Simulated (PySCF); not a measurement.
# quartet BH3O−: levels of theory compared

Wanted: a comparison of 3 runs (UB2PLYP/STO-3G, NEVPT2(5,5)/STO-3G, UCCSD(T)/STO-3G) of quartet BH3O−. 

The calculation is run with PySCF 2.14.0.

8 further runs of the same task are left out: 8 set aside as unsound or not needed.

## (1) The structure to begin with

The species is BH3O− (5 atoms), meant as a quartet with charge -1. SMILES of the parent species: `[BH2-]O`. The shape is that of a GFN2-xTB optimisation. That shape belongs to the parent species and isn't relaxed for this state.

Bond lengths: B1–O2 1.527 Å, B1–H3 1.267 Å, B1–H4 1.267 Å, O2–H5 0.963 Å. Angles: B1–O2–H5 108.2°, O2–B1–H3 111.7°, O2–B1–H4 111.8°, H3–B1–H4 109.5°.

## (2) A single-point energy at UB2PLYP/STO-3G (run 1)

calc.py reads:

```python
from pyscf import gto, dft, mp

mol = gto.M(
    atom='''
B       -0.558550      -0.234200       0.180320
O        0.255120       1.054670       0.280220
H        0.033680      -1.207330       0.735040
H       -0.823360      -0.530130      -1.022660
H        1.093110       0.916990      -0.172930
''',
    verbose=3,
    spin=3,
    basis='sto-3g',
    charge=-1,
    max_memory=1860,
)

mf = dft.UKS(mol)
mf.xc = '0.53*HF + 0.47*B88, 0.73*LYP'
mf.grids.level = 5
mf.conv_tol = 1e-10
mf.kernel()
if not mf.converged:
    mf = mf.newton().run(mf.mo_coeff, mf.mo_occ)

pt = mp.MP2(mf, frozen=2).run()
e_tot = mf.e_tot + 0.27 * pt.e_corr
print('PT2 part  %.8f' % (0.27 * pt.e_corr))
print(f'total energy: {e_tot:.8f} hartree')
```

Launch:

```sh
$ OMP_NUM_THREADS=1 python calc.py
```

Output:

```text
WARN: HOMO 0.304601041445563 >= LUMO -0.269213587426863

WARN: HOMO 0.691995257435492 >= LUMO 0.496993842528293

WARN: HOMO 0.546693133407822 >= LUMO 0.357846458814045

WARN: HOMO 0.505124576296103 >= LUMO 0.389962234821964

WARN: HOMO 0.488078563609486 >= LUMO 0.408349999503326

WARN: HOMO 0.487509763727398 >= LUMO 0.415242827940138

WARN: HOMO 0.48879516784575 >= LUMO 0.416213955784108

WARN: HOMO 0.486911242953664 >= LUMO 0.417187100865831

WARN: HOMO 0.488000261648512 >= LUMO 0.417013858169626

WARN: HOMO 0.48776462207461 >= LUMO 0.417108250043708

WARN: HOMO 0.487777884927889 >= LUMO 0.417092595824558

WARN: HOMO 0.487776692123367 >= LUMO 0.417097217313168

WARN: HOMO 0.48777645806763 >= LUMO 0.417097640415139

WARN: HOMO 0.487775695759982 >= LUMO 0.417097498700541

WARN: HOMO 0.487775878599063 >= LUMO 0.41709741867796

WARN: HOMO 0.487775870122775 >= LUMO 0.417097420234593

converged SCF energy = -99.7463780888894  <S^2> = 3.751567  2S+1 = 4.0007834
E(UMP2) = -99.8105658554029  E_corr = -0.0641877665135004
E(SCS-UMP2) = -99.8175059237853  E_corr = -0.0711278348959234
PT2 part  -0.01733070
total energy: -99.76370879 hartree
```

It took 3.9 s on 1 thread of Intel Xeon 6975P-C (Granite Rapids), shared host; peak memory 0.18 GiB.

## (3) The energy at NEVPT2(5,5)/STO-3G (run 2)

run.py reads:

```python
import numpy
from pyscf import gto, scf, mp, mcscf, mrpt

molecule = gto.Mole()
molecule.atom = [
    ('B', (-0.558550, -0.234200, 0.180320)),
    ('O', (0.255120, 1.054670, 0.280220)),
    ('H', (0.033680, -1.207330, 0.735040)),
    ('H', (-0.823360, -0.530130, -1.022660)),
    ('H', (1.093110, 0.916990, -0.172930)),
]
molecule.verbose = 3
molecule.charge = -1
molecule.spin = 3
molecule.max_memory = 1860
molecule.basis = 'sto-3g'
molecule.build()

mf = scf.ROHF(molecule)
mf.conv_tol = 1e-10
mf.kernel()
if not mf.converged:
    mf = mf.newton().run(mf.mo_coeff, mf.mo_occ)

pt = mp.MP2(scf.addons.convert_to_uhf(mf)).run()
noons, natorbs = mcscf.addons.make_natural_orbitals(pt)
print('natural occupations', numpy.round(noons[:40], 4))
cas = mcscf.CASSCF(mf, 5, 5)
cas.fix_spin_(ss=3.75)
cas.natorb = True
cas.kernel(natorbs)
e_pt2 = mrpt.NEVPT(cas).kernel()
e_final = cas.e_tot + e_pt2
print('Final energy', e_final)
```

Launch:

```sh
$ OMP_NUM_THREADS=1 python run.py
```

Output:

```text
converged SCF energy = -99.3770472156698
E(UMP2) = -99.4231466379383  E_corr = -0.0460994222685588
E(SCS-UMP2) = -99.4288444171385  E_corr = -0.0517972014687058
natural occupations [2.     1.9999 1.9991 1.9969 1.9915 1.9889 1.9885 1.0007 1.0006 1.0003
 0.0136 0.01   0.01  ]
CASSCF energy = -99.3809812615458
CASCI E = -99.3809812615458  E(CI) = -3.35142767698206  S^2 = 3.7500000
Sr    (-1)',   E = -0.00102868839877
Si    (+1)',   E = -0.00155254493014
Sijrs (0)  ,   E = -0.00983275078118
Sijr  (+1) ,   E = -0.00655763425705
Srsi  (-1) ,   E = -0.00280019772770
Srs   (-2) ,   E = -0.00380106537026
Sij   (+2) ,   E = -0.00343836308439
Sir   (0)' ,   E = -0.01675644825791
Nevpt2 Energy = -0.045767692807405
Final energy -99.42674895435316
```

It took 0.74 s on 1 thread of Intel Xeon 6975P-C (Granite Rapids), shared host; peak memory 0.12 GiB.

## (4) The energy at UCCSD(T)/STO-3G (run 3)

run.py reads:

```python
from pyscf import gto, cc

system = gto.M(
    atom='''
B   -0.558550  -0.234200   0.180320
O    0.255120   1.054670   0.280220
H    0.033680  -1.207330   0.735040
H   -0.823360  -0.530130  -1.022660
H    1.093110   0.916990  -0.172930
''',
    spin=3,
    max_memory=1860,
    basis='sto-3g',
    verbose=3,
    charge=-1,
)

mf = system.UHF()
mf.conv_tol = 1e-10
mf.kernel()
if not mf.converged:
    mf = mf.newton().run(mf.mo_coeff, mf.mo_occ)

mycc = cc.CCSD(mf, frozen=2)
mycc.kernel()
e_t = mycc.ccsd_t()
e_final = mycc.e_tot + e_t
print(f'total energy: {e_final:.8f} hartree')
```

Launch:

```sh
$ OMP_NUM_THREADS=1 python run.py
```

Output:

```text
WARN: HOMO 0.41438808251964 >= LUMO -0.258656167605382

WARN: HOMO 0.619827697371712 >= LUMO 0.498519477939412

WARN: HOMO 0.469694614564238 >= LUMO 0.461027869347314

converged SCF energy = -99.3781281088135  <S^2> = 3.7534481  2S+1 = 4.0017237
E(UCCSD) = -99.44719306767391  E_corr = -0.0690649588604263
UCCSD(T) correction = -0.000889013207380442
total energy: -99.44808208 hartree
```

Wall time 0.66 s (1 thread of Intel Xeon 6975P-C (Granite Rapids), shared host); peak memory 0.12 GiB.

## (5) The series

```
run               level  frozen core orbitals  integration grid  energy (Eh)  HOMO energy (eV)   ⟨S²⟩  wall time
  1      UB2PLYP/STO-3G                     2                 5   -99.763709             13.27  3.752      3.9 s
  2  NEVPT2(5,5)/STO-3G                     –                 –   -99.426749                 –      –     0.74 s
  3     UCCSD(T)/STO-3G                     2                 –   -99.448082             10.61  3.753     0.66 s
```

## (6) Outcome

| quantity | value |
| --- | --- |
| run 3: total energy | -99.44808 Eh |
| run 3: HOMO energy (Hartree–Fock orbitals) (highest over α and β) | 10.61 eV |
| run 3: LUMO energy (Hartree–Fock orbitals) (lowest over α and β) | 16.81 eV |
| run 3: correlation energy (2 core orbitals frozen) | -70.0 mEh |
| run 3: (T) correction | -0.89 mEh |
| run 3: ⟨S²⟩ of the reference determinant | 3.753 |
| run 3: T1 diagnostic | 0.018 |

**Reading.** In runs 1, 2, 3 the HOMO lies above zero, so the outermost electron may be held by the basis alone. In runs 1, 2, 3 the basis is minimal, so the values are rough. All runs together took 5.3 s, the longest 3.9 s.
